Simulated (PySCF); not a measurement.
**Frontier levels across methods**

Compound: C₃H₇NO₂.
Structure used (PBE0-D3(BJ)/def2-SVP), in Å, numbered top down from 1:
```xyz
13
C3H7NO2 angstrom
C     -1.393    0.284    0.561
C     -0.422   -0.791    0.099
C      0.692   -0.267   -0.780
N      1.598    0.688   -0.056
O      1.792    0.491    1.121
O      2.098    1.568   -0.715
H     -2.211   -0.154    1.150
H     -1.842    0.817   -0.293
H     -0.888    1.025    1.199
H     -0.952   -1.564   -0.481
H      0.029   -1.298    0.966
H      0.336    0.283   -1.660
H      1.360   -1.073   -1.120
```

Basis pcSseg-1 throughout (PySCF), one geometry. The structure is a single PBE0-D3(BJ)/def2-SVP conformer in the gas phase; no vibrational or solvent corrections.

Problem. How do the orbital energies, the gap and the dipole change with the method?

Solution. 
```json
{"method": "BLYP", "kind": "GGA", "HOMO (eV)": "-6.59", "LUMO (eV)": "-2.64", "gap (eV)": "3.95", "μ (D)": "3.42", "SCF cycles": "15"}
{"method": "OPBE", "kind": "GGA", "HOMO (eV)": "-6.63", "LUMO (eV)": "-2.61", "gap (eV)": "4.02", "μ (D)": "3.40", "SCF cycles": "16"}
{"method": "PBE", "kind": "GGA", "HOMO (eV)": "-6.69", "LUMO (eV)": "-2.73", "gap (eV)": "3.96", "μ (D)": "3.42", "SCF cycles": "16"}
{"method": "BP86", "kind": "GGA", "HOMO (eV)": "-6.83", "LUMO (eV)": "-2.86", "gap (eV)": "3.97", "μ (D)": "3.47", "SCF cycles": "16"}
{"method": "LDA", "kind": "LDA", "HOMO (eV)": "-6.91", "LUMO (eV)": "-3.02", "gap (eV)": "3.89", "μ (D)": "3.53", "SCF cycles": "15"}
{"method": "HF", "kind": "Hartree–Fock", "HOMO (eV)": "-12.35", "LUMO (eV)": "2.62", "gap (eV)": "14.97", "μ (D)": "4.31", "SCF cycles": "12"}
```

The HOMO spans 5.76 eV, from BLYP down to HF, and the gap runs from 3.89 eV (LDA) to 14.97 eV (HF). The dipole ranges from 3.40 D (OPBE) to 4.31 D (HF). This basis has no diffuse functions.

Wall-clock times with 13 atoms in the input: HF/pcSseg-1 NMR shielding, 7.7 s; LDA/pcSseg-1 NMR shielding, 24 s; OPBE/pcSseg-1 NMR shielding, 27 s; BP86/pcSseg-1 NMR shielding, 27 s; BLYP/pcSseg-1 NMR shielding, 28 s; PBE/pcSseg-1 NMR shielding, 29 s. They ran on one thread of AMD EPYC 7R43. The times give a sense of scale, and aren't a controlled comparison. The hosts were shared with other jobs, which can slow a run.
